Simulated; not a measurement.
Ideal-gas functions of C2H2S2 (`S=C1CS1`) at 298.15 K and 1 bar, from a frequency run at PBE0-D4/def2-TZVP.

Molar mass 90.17 g/mol, point group Cs (symmetry number 1), electronic degeneracy 1, moments of inertia 35.921, 171.483, 203.999 u Å². Harmonic wavenumbers (cm⁻¹, unscaled): 321, 367, 548, 688, 874, 922, 996, 1056, 1414, 1476, 3120, 3211.

Use S(trans) = R[1.5 ln M + 2.5 ln T − 1.1517]; rotational temperatures θ = 24.2544 K / I; S(rot) = R[ln(√π/σ · √(T³/θAθBθC)) + 1.5]; for each mode x = 1.438777 ν̃/T, S = R[x/(eˣ − 1) − ln(1 − e⁻ˣ)] and H = RT x/(eˣ − 1); 1 cm⁻¹ = 0.0119627 kJ/mol; R = 8.31446 J/(mol·K).

Question: By hand: the entropy, in J/(mol·K).

Answer: Translation 165.0. Rotation: θ = 0.6752, 0.1414, 0.1189 K, giving 106.9. Vibration, mode by mode: 5.46, 4.57, 2.29, 1.34, 0.65, 0.54, 0.40, 0.31, 0.07, 0.05, 0.00, 0.00, in all 15.7. Electronic 0.0. Sum 287.6 J/(mol·K).

Question: By hand: H − E and G − E in kJ/mol, counted from the electronic energy.

Answer: Zero-point energy ½ × 14993 × 0.0119627 = 89.7; thermal vibration 3.2; translation, rotation and pV give 4 RT = 9.9. H − E = 102.8 kJ/mol, and G − E = 102.8 − 298.15 × 287.6/1000 = 17.1 kJ/mol.

Vibration gives 5 % of the entropy.

Wall times of runs on this molecule (6 atoms): PBE0-D4/def2-TZVP relaxation, 17 s; PBE0-D4/def2-TZVP vibrational analysis, 63 s. They ran on 2 threads of Arm Neoverse V2. The hosts were shared with other jobs. The program was a development build.
